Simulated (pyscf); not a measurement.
CH₄ + H₃C–AlH–NH₂ → H₃C–AlH–CH₃ + NH₃, a four-centre exchange (singlet surface; C–H, Al–N broken, Al–C, H–N formed). Optimised with ωB97X-D3(BJ)/def2-SVP in PySCF. Energies in kcal/mol from the separated reactants.

Small-basis levels: PySCF, no dispersion term, spherical d functions. AM1 to PM7: differences of heats of formation from MOPAC, which are fitted to 298 K values and so differ in kind from electronic energies by zero-point and thermal terms. GFN2-xTB: tblite. Cost: rough CPU time at the saddle relative to B3LYP/6-31G*, from one job on a shared machine.

| level | barrier | reaction energy | cost |
|---|---|---|---|
| HF/STO-3G | 46.1 | +24.5 | 0.03 |
| HF/3-21G | ___ | +34.9 | 0.05 |
| MP2/6-31G* | 36.1 | +29.4 | 0.10 |
| SVWN5/6-31G* | 14.7 | +28.3 | 1 |
| BP86/6-31G* | 28.1 | +27.5 | 2 |
| PBE/6-31G* | 25.9 | +27.2 | 1 |
| B3LYP/STO-3G | 23.6 | +29.4 | 0.5 |
| B3LYP/LANL2DZ | 36.2 | +33.0 | 0.7 |
| B3LYP/6-311+G** | 34.6 | +25.5 | 2 |
| B3LYP/def2-SVP | ___ | +28.1 | 1 |
| GFN2-xTB | 32.3 | +35.3 | – |
| PM3 | 39.7 | +35.5 | – |
| ωB97M-D3(BJ)/def2-TZVP | ___ | +25.5 | – |

### Question
Fill in the missing entries.

### Answer

- HF/3-21G, barrier: 41.6
- B3LYP/def2-SVP, barrier: 30.7
- ωB97M-D3(BJ)/def2-TZVP, barrier: 30.2

Against the last row the barrier runs from -15.5 (SVWN5/6-31G*) to +15.9 kcal/mol (HF/STO-3G). At SVWN5/6-31G*, PBE/6-31G*, B3LYP/STO-3G, GFN2-xTB this geometry lies under one side, so the entry may be no barrier of that level: it is a single point on another level's saddle. ωB97M-D3(BJ)/def2-TZVP has limits of its own. On the product side the descent ends in an adduct with a Al–N contact (not fully relaxed), 28.8 kcal/mol under the separated species and 32.3 kcal/mol under the saddle at ωB97X-D3(BJ)/def2-TZVP. What is counted as broken (Al–N) persists as a longer contact in the product adduct; parting that adduct is a step of its own. At the saddle there is also a short Al–H contact that neither side keeps. This is the saddle that the search found; another between the same sides may lie lower.
